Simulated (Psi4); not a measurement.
# BF2 (SMILES F[B]F) at UB3LYP/6-31G(d) (Cartesian functions)

What is the energy change on altering one bond length of BF2 at UB3LYP/6-31G* (Cartesian functions)? 

Program for the calculation: Psi4 1.11.

## (1) The molecule

BF2 has 3 atoms, charge 0, and is taken as a doublet. As SMILES, `F[B]F`. The shape is that of a PBE0-D4/def2-TZVP optimisation.

Bond lengths: F1–B2 1.306 Å, B2–F3 1.306 Å. Angles: F1–B2–F3 121.1°.

## (2) Energy and forces at UB3LYP/6-31G(d) (Cartesian functions)

Input file input.dat:

```
memory 1.6 GB

molecule system {
  0 2
  F
  B 1 1.306127
  F 2 1.306177 1 121.13842
  symmetry c1
  no_reorient
  no_com
}

set basis 6-31G*
set reference uks
set puream false
set e_convergence 1e-09
set d_convergence 1e-08
set scf_type pk
set dft_radial_points 99
set dft_spherical_points 590
set maxiter 200

e_tot, wfn = gradient("b3lyp", return_wfn=True)
oeprop(wfn, "DIPOLE", "LOWDIN_CHARGES", "QUADRUPOLE")
```

Run with:

```bash
$ psi4 -i input.dat -o output.dat -n 1
```

output.dat:

```text
Psi4 1.11 release

gradient() will perform analytic gradient computation.

   => Loading Basis Set <=

    Name: 6-31G*
    Role: ORBITAL
    Keyword: BASIS

         ---------------------------------------------------------
                                   SCF
                              UKS Reference
                        1 Threads,   1525 MiB Core
         ---------------------------------------------------------

  ==> Geometry <==

    Molecular point group: c1
    Full point group: Cs

    Geometry (in Angstrom), charge = 0, multiplicity = 2:

       Center              X                  Y                   Z               Mass
    ------------   -----------------  -----------------  -----------------  -----------------
         F           -0.433413394174     1.061623534352     0.000000000000    18.998403162730
         B           -0.433413394174    -0.244503465648     0.000000000000    11.009305360000
         F            0.684570313137    -0.919937241466     0.000000000000    18.998403162730

  Running in c1 symmetry.

  Rotational constants: A =      4.79437  B =      0.34283  C =      0.31995 [cm^-1]
  Rotational constants: A = 143731.65518  B =  10277.70947  C =   9591.83357 [MHz]
  Nuclear repulsion =   55.302287879686446

  Charge       = 0
  Multiplicity = 2
  Electrons    = 23
  Nalpha       = 12
  Nbeta        = 11

  ==> Algorithm <==

  SCF Algorithm Type is PK.
  DIIS enabled.
  MOM disabled.
  Fractional occupation disabled.
  Guess Type is SAD.
  Energy threshold   = 1.00e-09
  Density threshold  = 1.00e-08
  Integral threshold = 1.00e-12

  ==> Primary Basis <==

  Basis Set: 6-31G*
    Blend: 6-31G*
    Number of shells: 18
    Number of basis functions: 45
    Number of Cartesian functions: 45
    Spherical Harmonics?: false
    Max angular momentum: 2

  ==> DFT Potential <==

   => LibXC <=

    Version 7.1.2

   => Composite Functional: B3LYP <=

    B3LYP Hyb-GGA Exchange-Correlation Functional

    Deriv               =              1
    GGA                 =           TRUE
    Meta                =          FALSE

    Exchange Hybrid     =           TRUE
    MP2 Hybrid          =          FALSE

   => Exchange Functionals <=

    0.0800   Slater exchange
    0.7200         Becke 88

   => Exact (HF) Exchange <=

    0.2000               HF

   => Correlation Functionals <=

    0.1900   Vosko, Wilk & Nusair (VWN5_RPA)
    0.8100   Lee, Yang & Parr

   => LibXC Density Thresholds  <==

    XC_HYB_GGA_XC_B3LYP:  1.00E-15

   => Molecular Quadrature <=

    Radial Scheme          =       TREUTLER
    Pruning Scheme         =           NONE
    Nuclear Scheme         =       TREUTLER

    Blocking Scheme        =         OCTREE
    BS radius alpha        =              1
    Pruning alpha          =              1
    Radial Points          =             99
    Spherical Points       =            590
    Total Points           =         167800
    Total Blocks           =           1299
    Max Points             =            256
    Max Functions          =             45
    Weights Tolerance      =       1.00E-15

  ==> Integral Setup <==

  Using in-core PK algorithm.
   Calculation information:
      Number of atoms:                   3
      Number of AO shells:              18
      Number of primitives:             45
      Number of atomic orbitals:        45
      Number of basis functions:        45

      Integral cutoff                 1.00e-12
      Number of threads:                 1

  Performing in-core PK
  Using 1072260 doubles for integral storage.
  We computed 14461 shell quartets total.
  Whereas there are 14706 unique shell quartets.

  ==> DiskJK: Disk-Based J/K Matrices <==

    J tasked:                  Yes
    K tasked:                  Yes
    wK tasked:                  No
    Memory [MiB]:              941
    Schwarz Cutoff:          1E-12

  Cached 100.0% of DFT collocation blocks in 0.199 [GiB].

  Minimum eigenvalue in the overlap matrix is 5.3076705851E-03.
  Reciprocal condition number of the overlap matrix is 9.7084720596E-04.
    Using symmetric orthogonalization.

  ==> Pre-Iterations <==

  SCF Guess: Superposition of Atomic Densities via on-the-fly atomic UHF (no occupation information).

   -------------------------
    Irrep   Nso     Nmo
   -------------------------
     A         45      45
   -------------------------
    Total      45      45
   -------------------------

  ==> Iterations <==

                        Total Energy        Delta E     RMS |[F,P]|

   @UKS iter SAD:  -224.15914037243144   -2.24159e+02   0.00000e+00
   @UKS iter   1:  -224.51106985065141   -3.51929e-01   9.15015e-03 ADIIS/DIIS
   @UKS iter   2:  -224.44736288518425    6.37070e-02   1.36283e-02 ADIIS/DIIS
   @UKS iter   3:  -224.56130805220744   -1.13945e-01   5.50630e-04 ADIIS/DIIS
   @UKS iter   4:  -224.56161143367856   -3.03381e-04   7.66880e-05 DIIS
   @UKS iter   5:  -224.56161924938266   -7.81570e-06   9.52518e-06 DIIS
   @UKS iter   6:  -224.56161943357739   -1.84195e-07   3.05402e-06 DIIS
   @UKS iter   7:  -224.56161945009421   -1.65168e-08   9.89623e-07 DIIS
   @UKS iter   8:  -224.56161945059389   -4.99682e-10   9.14045e-07 DIIS
   @UKS iter   9:  -224.56161945115497   -5.61073e-10   1.30899e-07 DIIS
   @UKS iter  10:  -224.56161945117114   -1.61720e-11   1.10506e-08 DIIS
   @UKS iter  11:  -224.56161945117134   -1.98952e-13   2.20394e-09 DIIS
  Energy and wave function converged.

  ==> Post-Iterations <==

   Electrons on quadrature grid:
      Nalpha   =   11.9999998336 ; deviation = -1.664e-07
      Nbeta    =   10.9999998311 ; deviation = -1.689e-07
      Ntotal   =   22.9999996647 ; deviation = -3.353e-07

   @Spin Contamination Metric:   1.209198512E-03
   @S^2 Expected:                7.500000000E-01
   @S^2 Observed:                7.512091985E-01
   @S   Expected:                5.000000000E-01
   @S   Observed:                5.000000000E-01

    Orbital Energies [Eh]
    ---------------------

    Alpha Occupied:

       1A    -24.734339     2A    -24.734323     3A     -6.879686
       4A     -1.252886     5A     -1.227402     6A     -0.588628
       7A     -0.548124     8A     -0.501169     9A     -0.500244
      10A     -0.445362    11A     -0.434658    12A     -0.235291

    Alpha Virtual:

      13A     -0.008064    14A      0.175715    15A      0.187820
      16A      0.379288    17A      0.383498    18A      0.541034
      19A      0.542411    20A      1.064505    21A      1.072897
      22A      1.117974    23A      1.125659    24A      1.141461
      25A      1.287959    26A      1.294213    27A      1.309284
      28A      1.344054    29A      1.564361    30A      1.633808
      31A      1.665655    32A      1.763412    33A      1.807733
      34A      1.836856    35A      1.879326    36A      1.930818
      37A      2.229624    38A      2.268164    39A      2.442697
      40A      2.694112    41A      3.042271    42A      3.297010
      43A      3.371301    44A      4.155817    45A      4.271399

    Beta Occupied:

       1A    -24.731487     2A    -24.731472     3A     -6.866994
       4A     -1.246404     5A     -1.220716     6A     -0.581356
       7A     -0.537738     8A     -0.496063     9A     -0.481479
      10A     -0.444624    11A     -0.428252

    Beta Virtual:

      12A     -0.072346    13A      0.026602    14A      0.185905
      15A      0.209525    16A      0.392855    17A      0.439318
      18A      0.550594    19A      0.568487    20A      1.068440
      21A      1.079479    22A      1.130570    23A      1.154971
      24A      1.185155    25A      1.296944    26A      1.299226
      27A      1.331151    28A      1.357388    29A      1.584136
      30A      1.640846    31A      1.674695    32A      1.767074
      33A      1.808390    34A      1.843718    35A      1.881482
      36A      1.944188    37A      2.265184    38A      2.276590
      39A      2.460153    40A      2.716972    41A      3.046778
      42A      3.305013    43A      3.403010    44A      4.159508
      45A      4.277217

    Final Occupation by Irrep:
              A
    DOCC [    11 ]
    SOCC [     1 ]
    NA   [    12 ]
    NB   [    11 ]

  @UKS Final Energy:  -224.56161945117134

   => Energetics <=

    Nuclear Repulsion Energy =             55.3022878796864461
    One-Electron Energy =                -421.3673116725415184
    Two-Electron Energy =                 161.7256195854083671
    DFT Exchange-Correlation Energy =     -20.2222152437246230
    Empirical Dispersion Energy =           0.0000000000000000
    VV10 Nonlocal Energy =                  0.0000000000000000
    Total Energy =                       -224.5616194511713388

  UHF NO Occupations:
  HONO-2 :   10  A 1.9997523
  HONO-1 :   11  A 1.9996850
  HONO-0 :   12  A 1.0000000
  LUNO+0 :   13  A 0.0003150
  LUNO+1 :   14  A 0.0002477
  LUNO+2 :   15  A 0.0000275
  LUNO+3 :   16  A 0.0000092

Computation Completed

Properties will be evaluated at   0.000000,   0.000000,   0.000000 [a0]

Properties computed using the SCF density matrix

 Multipole Moments:

 ------------------------------------------------------------------------------------
     Multipole            Electronic (a.u.)      Nuclear  (a.u.)        Total (a.u.)
 ------------------------------------------------------------------------------------

 L = 1.  Multiply by 2.5417464519 to convert [e a0] to [Debye]
 Dipole X            :         -0.2553975            0.1763971           -0.0790004
 Dipole Y            :         -0.1439837            0.0995117           -0.0444720
 Dipole Z            :          0.0000000            0.0000000            0.0000000
 Magnitude           :                                                    0.0906577

 ------------------------------------------------------------------------------------

	total time  =          6 seconds =       0.10 minutes

         ------------------------------------------------------------
                                   SCF GRAD
         ------------------------------------------------------------

  ==> Geometry <==

    Molecular point group: c1
    Full point group: Cs

    Geometry (in Angstrom), charge = 0, multiplicity = 2:

       Center              X                  Y                   Z               Mass
    ------------   -----------------  -----------------  -----------------  -----------------
         F           -0.433413394174     1.061623534352     0.000000000000    18.998403162730
         B           -0.433413394174    -0.244503465648     0.000000000000    11.009305360000
         F            0.684570313137    -0.919937241466     0.000000000000    18.998403162730

  Nuclear repulsion =   55.302287879686446

  ==> Basis Set <==

  Basis Set: 6-31G*
    Blend: 6-31G*
    Number of shells: 18
    Number of basis functions: 45
    Number of Cartesian functions: 45
    Spherical Harmonics?: false
    Max angular momentum: 2

  ==> DirectJKGrad: Integral-Direct SCF Gradients <==

    Gradient:                    1
    J tasked:                  Yes
    K tasked:                  Yes
    wK tasked:                  No
    Integrals threads:           1
    Schwarz Cutoff:          1E-12

  ==> DFT Potential <==

   => LibXC <=

    Version 7.1.2

   => Composite Functional: B3LYP <=

    B3LYP Hyb-GGA Exchange-Correlation Functional

    Deriv               =              1
    GGA                 =           TRUE
    Meta                =          FALSE

    Exchange Hybrid     =           TRUE
    MP2 Hybrid          =          FALSE

   => Exchange Functionals <=

    0.0800   Slater exchange
    0.7200         Becke 88

   => Exact (HF) Exchange <=

    0.2000               HF

   => Correlation Functionals <=

    0.1900   Vosko, Wilk & Nusair (VWN5_RPA)
    0.8100   Lee, Yang & Parr

   => LibXC Density Thresholds  <==

    XC_HYB_GGA_XC_B3LYP:  1.00E-15

   => Molecular Quadrature <=

    Radial Scheme          =       TREUTLER
    Pruning Scheme         =           NONE
    Nuclear Scheme         =       TREUTLER

    Blocking Scheme        =         OCTREE
    BS radius alpha        =              1
    Pruning alpha          =              1
    Radial Points          =             99
    Spherical Points       =            590
    Total Points           =         167800
    Total Blocks           =           1299
    Max Points             =            256
    Max Functions          =             45
    Weights Tolerance      =       1.00E-15

  -Total Gradient:
     Atom            X                  Y                   Z
    ------   -----------------  -----------------  -----------------
       1        0.000265050722    -0.008806775835    -0.000000000000
       2        0.007088407848     0.004040240000     0.000000000000
       3       -0.007365656218     0.004759649424     0.000000000000

	total time  =          1 seconds =       0.02 minutes

Properties will be evaluated at   0.000000,   0.000000,   0.000000 [a0]
OEProp: No title given, name of density matrix used for the following properties is 'SCF alpha density'

 Multipole Moments:

 ------------------------------------------------------------------------------------
     Multipole            Electronic (a.u.)      Nuclear  (a.u.)        Total (a.u.)
 ------------------------------------------------------------------------------------

 L = 1.  Multiply by 2.5417464519 to convert [e a0] to [Debye]
 Dipole X            :         -0.2553975            0.1763971           -0.0790004
 Dipole Y            :         -0.1439837            0.0995117           -0.0444720
 Dipole Z            :          0.0000000            0.0000000            0.0000000
 Magnitude           :                                                    0.0906577

 L = 2.  Multiply by 1.3450342976 to convert [e a0^2] to [Debye ang]
 Quadrupole XX       :        -35.9566399           24.4531843          -11.5034556
 Quadrupole XY       :         33.5680616          -33.1362565            0.4318051
 Quadrupole XZ       :         -0.0000000            0.0000000           -0.0000000
 Quadrupole YY       :        -76.5145652           64.4893999          -12.0251653
 Quadrupole YZ       :         -0.0000000            0.0000000           -0.0000000
 Quadrupole ZZ       :        -10.1047879            0.0000000          -10.1047879
 Traceless XX        :          4.9020244           -5.1943438           -0.2923194
 Traceless YY        :        -35.6559009           34.8418719           -0.8140290
 Traceless ZZ        :         30.7538764          -29.6475281            1.1063484

 ------------------------------------------------------------------------------------
  Lowdin Charges: (a.u.)
   Center  Symbol    Alpha    Beta     Spin     Total
       1     F     4.55113  4.48708  0.06405 -0.03821
       2     B     2.89464  2.02399  0.87065  0.08137
       3     F     4.55423  4.48893  0.06530 -0.04316

  Total alpha = 12.00000, Total beta = 11.00000, Total charge =  0.00000

    Psi4 run time: 0:00:06.90
```

Run time: 8.1 s. Hardware: 1 thread of Intel Xeon Platinum 8375C at 2.90GHz (Ice Lake), shared host; peak memory 0.42 GiB.

(Continued in part 2 of 2.)
